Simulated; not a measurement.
# C2H3NO2: shift of H7 from O4 to C3, part 3 of 3

How high is the barrier for the shift of H7 from O4 to C3? Relax the two ends, then run a nudged elastic band between them. SMILES of the start: N=C=C(O)O.

RKS PBE0/def2-SVPD.

### 8 The band again, with other settings

crystal.atoms and neb.final_atoms are the typed geometries, not the relaxed ends. With 7 inner images the band has 9 in all. The start path is listed, through a guess of the saddle.

File input.yaml:

```yaml
crystal:
  periodic: [false, false, false]
  atoms:
    - { symbol: "N", position_ang: [-1.3539, -0.177, 1.4614] }
    - { symbol: C, position_ang: [-0.5924, -0.0381, 0.6101] }
    - { symbol: C, position_ang: [0.2735, 0.0296, -0.3421] }
    - { symbol: O, position_ang: [1.022, 1.2169, -0.568] }
    - { symbol: O, position_ang: [0.6112, -1.0802, -1.0969] }
    - { symbol: H, position_ang: [-1.5328, 0.7798, 1.9342] }
    - { symbol: H, position_ang: [1.5798, 0.9966, -1.2937] }
    - { symbol: H, position_ang: [0.0847, -1.7848, -0.7608] }
basis:
  gaussian: { orbitals: def2-SVPD }
hamiltonian:
  xc: pbe0
neb:
  order_check: false
  images: 7
  f_tol: 0.05
  max_iterations: 60
  final_atoms:
    - { symbol: "N", position_ang: [-1.3539, -0.177, 1.4614] }
    - { symbol: C, position_ang: [-0.5924, -0.0381, 0.6101] }
    - { symbol: C, position_ang: [0.2735, 0.0296, -0.3421] }
    - { symbol: O, position_ang: [1.022, 1.2169, -0.568] }
    - { symbol: O, position_ang: [0.6112, -1.0802, -1.0969] }
    - { symbol: H, position_ang: [-1.5328, 0.7798, 1.9342] }
    - { symbol: H, position_ang: [-0.40869, 0.54307, -1.01964] }
    - { symbol: H, position_ang: [0.0847, -1.7848, -0.7608] }
  initial_path:
    images:
      - { positions_ang: [[-1.3539, -0.177, 1.4614], [-0.5924, -0.0381, 0.6101], [0.2735, 0.0296, -0.3421], [1.022, 1.2169, -0.568], [0.6112, -1.0802, -1.0969], [-1.5328, 0.7798, 1.9342], [1.5798, 0.9966, -1.2937], [0.0847, -1.7848, -0.7608]] }
      - { positions_ang: [[-1.36521345, -0.16059258, 1.42518595], [-0.57408227, -0.02631757, 0.60386069], [0.32244104, 0.03603356, -0.31674536], [1.10903209, 1.20144042, -0.48685993], [0.65305392, -1.06350579, -1.08861824], [-1.53244402, 0.78795599, 1.91674688], [1.38185131, 0.92499103, -1.32054166], [0.09746138, -1.75720506, -0.78882833]] }
      - { positions_ang: [[-1.37652691, -0.14418515, 1.3889719], [-0.55576455, -0.01453515, 0.59762138], [0.37138208, 0.04246713, -0.29139072], [1.19606419, 1.18598083, -0.40571986], [0.69490784, -1.04681157, -1.08033647], [-1.53208804, 0.79611198, 1.89929375], [1.18390263, 0.85338206, -1.34738331], [0.11022276, -1.72961013, -0.81685667]] }
      - { positions_ang: [[-1.38784036, -0.12777773, 1.35275785], [-0.53744682, -0.00275272, 0.59138207], [0.42032311, 0.04890069, -0.26603608], [1.28309628, 1.17052125, -0.32457979], [0.73676177, -1.03011736, -1.07205471], [-1.53173206, 0.80426797, 1.88184063], [0.98595394, 0.78177308, -1.37422497], [0.12298414, -1.70201519, -0.844885]] }
      - { positions_ang: [[-1.39915382, -0.1113703, 1.3165438], [-0.51912909, 0.00902971, 0.58514277], [0.46926415, 0.05533425, -0.24068145], [1.37012838, 1.15506167, -0.24343972], [0.77861569, -1.01342315, -1.06377294], [-1.53137608, 0.81242396, 1.8643875], [0.78800526, 0.71016411, -1.40106662], [0.13574552, -1.67442025, -0.87291334]] }
      - { positions_ang: [[-1.38784036, -0.12777773, 1.35275785], [-0.53744682, -0.00275272, 0.59138207], [0.42032311, 0.04890069, -0.26603608], [1.28309628, 1.17052125, -0.32457979], [0.73676177, -1.03011736, -1.07205471], [-1.53173206, 0.80426797, 1.88184063], [0.48883144, 0.66839058, -1.30570997], [0.12298414, -1.70201519, -0.844885]] }
      - { positions_ang: [[-1.37652691, -0.14418515, 1.3889719], [-0.55576455, -0.01453515, 0.59762138], [0.37138208, 0.04246713, -0.29139072], [1.19606419, 1.18598083, -0.40571986], [0.69490784, -1.04681157, -1.08033647], [-1.53208804, 0.79611198, 1.89929375], [0.18965763, 0.62661706, -1.21035331], [0.11022276, -1.72961013, -0.81685667]] }
      - { positions_ang: [[-1.36521345, -0.16059258, 1.42518595], [-0.57408227, -0.02631757, 0.60386069], [0.32244104, 0.03603356, -0.31674536], [1.10903209, 1.20144042, -0.48685993], [0.65305392, -1.06350579, -1.08861824], [-1.53244402, 0.78795599, 1.91674688], [-0.10951619, 0.58484353, -1.11499666], [0.09746138, -1.75720506, -0.78882833]] }
      - { positions_ang: [[-1.3539, -0.177, 1.4614], [-0.5924, -0.0381, 0.6101], [0.2735, 0.0296, -0.3421], [1.022, 1.2169, -0.568], [0.6112, -1.0802, -1.0969], [-1.5328, 0.7798, 1.9342], [-0.40869, 0.54307, -1.01964], [0.0847, -1.7848, -0.7608]] }
```

Run with:

```
> dft run input.yaml --threads 2 --pin off --max-ram 3072MiB --backend cpu --events-out ev --progress --plain --runs-dir out
```

The log of the run:

```text
Warning: RAYON_NUM_THREADS=2 ignored (pool sized by the plan → 2); use --threads N
Engine: dft, aarch64-unknown-linux-gnu
Functional definition: PBE0
  parameter a = 0.25
  parameter kappa = 0.804
  parameter beta = 0.06672455060314922
  exchange = (1 - a)*pbe_x(kappa = kappa, mu = beta*pi^2/3) + a*exact_x
  correlation = pbe_c(beta = beta)
1075 factors; their error is unknown
mean field evaluation 1: about -7682.0928 eV, gradient 5.9e1 eV
mean field evaluation 2: about -7677.4464 eV, gradient 7.8e1 eV
mean field evaluation 4: about -7688.5097 eV, gradient 3.7e0 eV
mean field evaluation 8: about -7688.5377 eV, gradient 2.8e-1 eV
mean field evaluation 16: about -7688.5338 eV, gradient 8.0e-4 eV
mean field -7688.53380725 eV, -282.5484059411 hartree, gradient 1.8e-5 eV, S^2 0.000000; 2 other end points of the search recorded, 0 dependent functions left out
[... 4 lines left out ...]
mean field -7686.51183277 eV, -282.4740997495 hartree, gradient 1.1e-5 eV, S^2 0.000000; 0 other end points of the search recorded, 0 dependent functions left out
[... 2 lines left out ...]
WARN: NEB end point (image 0): max|allowed force component| = 8.273e0 eV/Å (the criterion of neb.relax_end_points is 1.000e-2). That is over neb.f_tol: it is no minimum, so the barrier can be far off. Relax it first
WARN: NEB end point (image 8): max|allowed force component| = 7.257e0 eV/Å (the criterion of neb.relax_end_points is 1.000e-2). That is over neb.f_tol: it is no minimum, so the barrier can be far off. Relax it first
[... 2 lines left out ...]
mean field -7688.29146215 eV, -282.5394999229 hartree, gradient 7.2e-5 eV, S^2 0.000000; 2 other end points of the search recorded, 0 dependent functions left out
[... 4 lines left out ...]
mean field -7687.89431981 eV, -282.5249052112 hartree, gradient 5.1e-5 eV, S^2 0.000000; 0 other end points of the search recorded, 0 dependent functions left out
[... 3 lines left out ...]
mean field -7686.86914826 eV, -282.4872308516 hartree, gradient 5.4e-5 eV, S^2 0.000000; 0 other end points of the search recorded, 0 dependent functions left out
[... 4 lines left out ...]
mean field -7685.67115709 eV, -282.4432054881 hartree, gradient 2.2e-5 eV, S^2 0.000000; 0 other end points of the search recorded, 0 dependent functions left out
[... 4 lines left out ...]
mean field -7685.67744172 eV, -282.4434364439 hartree, gradient 4.0e-6 eV, S^2 0.000000; 0 other end points of the search recorded, 0 dependent functions left out
[... 4 lines left out ...]
mean field -7685.76935469 eV, -282.4468141834 hartree, gradient 1.3e-5 eV, S^2 0.000000; 0 other end points of the search recorded, 0 dependent functions left out
[... 3 lines left out ...]
mean field -7686.07172769 eV, -282.4579261859 hartree, gradient 3.9e-5 eV, S^2 0.000000; 0 other end points of the search recorded, 0 dependent functions left out
[... from here on, the SCF cycles and remarks between the steps are left out, and one step in 2 is shown ...]
NEB iter   1: max|band force component| = 8.032e0 eV/Å  barrier→ = 2.8627 eV  barrier← = 0.8407 eV  Δτ_max = 0.1992 Å  (364 SCF iters)
NEB iter   2: max|band force component| = 3.874e0 eV/Å  barrier→ = 2.0220 eV  barrier← = 0.0000 eV  Δτ_max = 0.2000 Å  (324 SCF iters)
NEB iter   4: max|band force component| = 3.993e0 eV/Å  barrier→ = 2.0220 eV  barrier← = 0.0000 eV  Δτ_max = 0.0514 Å  (286 SCF iters)
NEB iter   6: max|band force component| = 2.056e0 eV/Å  barrier→ = 2.0220 eV  barrier← = 0.0000 eV  Δτ_max = 0.1003 Å  (251 SCF iters)
NEB iter   8: max|band force component| = 2.445e0 eV/Å  barrier→ = 2.0220 eV  barrier← = 0.0000 eV  Δτ_max = 0.0984 Å  (270 SCF iters)
NEB iter  10: max|band force component| = 9.396e-1 eV/Å  barrier→ = 0.4416 eV  barrier← = -1.5804 eV  CI = image 5  Δτ_max = 0.1959 Å  (247 SCF iters)
NEB iter  12: max|band force component| = 5.624e-1 eV/Å  barrier→ = 0.3298 eV  barrier← = -1.6922 eV  CI = image 5  Δτ_max = 0.1965 Å  (256 SCF iters)
NEB iter  14: max|band force component| = 7.000e-1 eV/Å  barrier→ = 0.2978 eV  barrier← = -1.7241 eV  CI = image 5  Δτ_max = 0.1996 Å  (247 SCF iters)
NEB iter  16: max|band force component| = 1.506e0 eV/Å  barrier→ = 0.2886 eV  barrier← = -1.7333 eV  CI = image 5  Δτ_max = 0.0496 Å  (250 SCF iters)
NEB iter  18: max|band force component| = 7.883e-1 eV/Å  barrier→ = 0.2806 eV  barrier← = -1.7414 eV  CI = image 5  Δτ_max = 0.0501 Å  (250 SCF iters)
NEB iter  20: max|band force component| = 3.587e-1 eV/Å  barrier→ = 0.2659 eV  barrier← = -1.7561 eV  CI = image 5  Δτ_max = 0.0467 Å  (239 SCF iters)
NEB iter  22: max|band force component| = 8.297e-1 eV/Å  barrier→ = 0.2009 eV  barrier← = -1.8211 eV  CI = image 5  Δτ_max = 0.0320 Å  (237 SCF iters)
NEB iter  24: max|band force component| = 1.661e0 eV/Å  barrier→ = 0.1182 eV  barrier← = -1.9038 eV  CI = image 5  Δτ_max = 0.0643 Å  (234 SCF iters)
NEB iter  26: max|band force component| = 3.493e0 eV/Å  barrier→ = -0.3213 eV  barrier← = -2.3432 eV  CI = image 5  Δτ_max = 0.1251 Å  (246 SCF iters)
NEB iter  28: max|band force component| = 4.462e0 eV/Å  barrier→ = -0.7896 eV  barrier← = -2.8116 eV  CI = image 5  Δτ_max = 0.2000 Å  (250 SCF iters)
NEB iter  30: max|band force component| = 9.916e0 eV/Å  barrier→ = 0.1061 eV  barrier← = -1.9159 eV  CI = image 5  Δτ_max = 0.1969 Å  (247 SCF iters)
NEB iter  32: max|band force component| = 7.684e0 eV/Å  barrier→ = -0.9486 eV  barrier← = -2.9706 eV  CI = image 5  Δτ_max = 0.1966 Å  (263 SCF iters)
NEB iter  34: max|band force component| = 4.739e0 eV/Å  barrier→ = -0.1575 eV  barrier← = -2.1795 eV  CI = image 6  Δτ_max = 0.1012 Å  (264 SCF iters)
NEB iter  36: max|band force component| = 3.746e0 eV/Å  barrier→ = 0.4074 eV  barrier← = -1.6146 eV  CI = image 6  Δτ_max = 0.2000 Å  (268 SCF iters)
NEB iter  38: max|band force component| = 2.122e0 eV/Å  barrier→ = 0.1439 eV  barrier← = -1.8781 eV  CI = image 6  Δτ_max = 0.2000 Å  (264 SCF iters)
NEB iter  40: max|band force component| = 2.043e0 eV/Å  barrier→ = 0.5980 eV  barrier← = -1.4240 eV  CI = image 6  Δτ_max = 0.1013 Å  (259 SCF iters)
NEB iter  42: max|band force component| = 1.474e0 eV/Å  barrier→ = 0.8586 eV  barrier← = -1.1633 eV  CI = image 6  Δτ_max = 0.0500 Å  (249 SCF iters)
NEB iter  44: max|band force component| = 1.394e0 eV/Å  barrier→ = 0.6880 eV  barrier← = -1.3340 eV  CI = image 6  Δτ_max = 0.0995 Å  (238 SCF iters)
NEB iter  46: max|band force component| = 1.067e0 eV/Å  barrier→ = 0.4168 eV  barrier← = -1.6051 eV  CI = image 6  Δτ_max = 0.1244 Å  (251 SCF iters)
NEB iter  48: max|band force component| = 1.477e0 eV/Å  barrier→ = 0.3587 eV  barrier← = -1.6633 eV  CI = image 6  Δτ_max = 0.0979 Å  (244 SCF iters)
NEB iter  50: max|band force component| = 8.606e-1 eV/Å  barrier→ = 0.3090 eV  barrier← = -1.7130 eV  CI = image 6  Δτ_max = 0.0820 Å  (244 SCF iters)
NEB iter  52: max|band force component| = 1.957e0 eV/Å  barrier→ = 0.2899 eV  barrier← = -1.7320 eV  CI = image 6  Δτ_max = 0.0820 Å  (239 SCF iters)
NEB iter  54: max|band force component| = 2.215e-1 eV/Å  barrier→ = 0.2837 eV  barrier← = -1.7382 eV  CI = image 6  Δτ_max = 0.0737 Å  (241 SCF iters)
NEB iter  56: max|band force component| = 3.584e-1 eV/Å  barrier→ = 0.2721 eV  barrier← = -1.7499 eV  CI = image 6  Δτ_max = 0.0366 Å  (240 SCF iters)
NEB iter  58: max|band force component| = 5.041e-1 eV/Å  barrier→ = 0.2387 eV  barrier← = -1.7833 eV  CI = image 6  Δτ_max = 0.0367 Å  (238 SCF iters)
NEB iter  60: max|band force component| = 9.303e-1 eV/Å  barrier→ = 0.1874 eV  barrier← = -1.8346 eV  CI = image 6  Δτ_max = 0.0369 Å  (236 SCF iters)
[...]
this run last wrote the band of iteration 60 to <dir>
Error: NEB band did not converge after 60 iterations: max|band force component| = 9.30e-1 eV/Å (threshold 5.0e-2); raise `neb.max_iterations` in a new run, which can start from the last band evaluated (`neb.initial_path`, with `crystal.atoms` and `neb.final_atoms` set to its first and last images), add images, or start from endpoints closer to local minima. Where this run's directory can be resumed (`checkpoint.write`), a resume goes on for up to `neb.max_iterations` more; to start a new run from the last band, take its images' positions from the `neb_iteration` event of iteration 60 (`data.images[].positions_ang`), in the event stream of the run that computed that iteration (not this run's, if it was resumed behind it). With `checkpoint.write`, `steps/00-neb/state/checkpoint.json` in the run directory holds the last saved band, under `neb.evaluated.images[].positions_ang` (a band under a hybrid functional on support functions is neither saved nor resumed: `neb.initial_path` says where its path is): check the last entry of `neb.iterations` there, which is earlier than 60 if that iteration was not saved or its write failed. If the band's step has no `state` directory and holds `state.next`, a write was cut short, and the file is under `state.next` instead (behind a loss of power it can be under `state.prev`)
this run wrote the band of iteration 60 to <dir> as well, whether or not its events were kept: a new run's `neb.initial_path` can list its `images[].positions_ang`
a run's events are kept only if it was started with --events-out <file>, and are in that file
```

Wall time 16 min (2 threads of Arm Neoverse V1, shared host); peak memory 0.31 GiB.

### 9 The band, image by image

The run ended unconverged after 60 band iterations. The table shows its last band, which is no minimum-energy path. The 7 inner images lie between the fixed ends 0 and 8. Energy is taken from image 0, and the path length is the program's own coordinate along the band.

| image | path (Å) | energy (eV) | H7–O4 (Å) | H7–C3 (Å) | band force (eV/Å) |
| --- | --- | --- | --- | --- | --- |
| 0 | 0.000 | 0.0000 | 0.94 | 1.88 | - |
| 1 | 0.597 | -2.1749 | 0.96 | 1.90 | 0.013 |
| 2 | 1.193 | -2.4352 | 0.97 | 1.90 | 0.017 |
| 3 | 1.790 | -2.4408 | 0.96 | 1.92 | 0.125 |
| 4 | 2.380 | -2.3807 | 0.96 | 1.91 | 0.120 |
| 5 | 2.961 | -1.9012 | 0.97 | 1.68 | 0.103 |
| 6* | 3.543 | 0.1874 | 1.38 | 1.30 | 0.930 |
| 7 | 6.050 | -2.9706 | 2.03 | 1.11 | 0.033 |
| 8 | 8.558 | 2.0220 | 1.64 | 1.09 | - |

The star marks the climbing image.

image, energy (eV) and a bar:
```
        0      0.000 ##################
        1     -2.175 #####
        2     -2.435 ###
        3     -2.441 ###
        4     -2.381 ####
        5     -1.901 ######
        6      0.187 ###################
        7     -2.971 
        8      2.022 ##############################
```

### 10 Outcome

What follows sums up all 3 parts.

```
                                  quantity                                             value
                                     end A                          15 moves, 2.449 eV lower
                                     end B                          41 moves, 5.241 eV lower
                          first band: band                 not converged after 60 iterations
first band: highest image of the last band  1.80 eV above image 0 (no barrier of the system)
                               second band      not converged, 60 iterations, 7 inner images
               time, first and second band                                 16 min and 16 min
```

In words: In the first band: the band did not converge, so no barrier can be quoted. Its largest force still stood at 2.36 eV/Å, against a threshold of 0.05. By distance, end A alone has C2–C3, O4–H7 and end B alone has C3–H7. As for the second band: its ends are the typed geometries, not minima, so its barrier counts from a strained start.
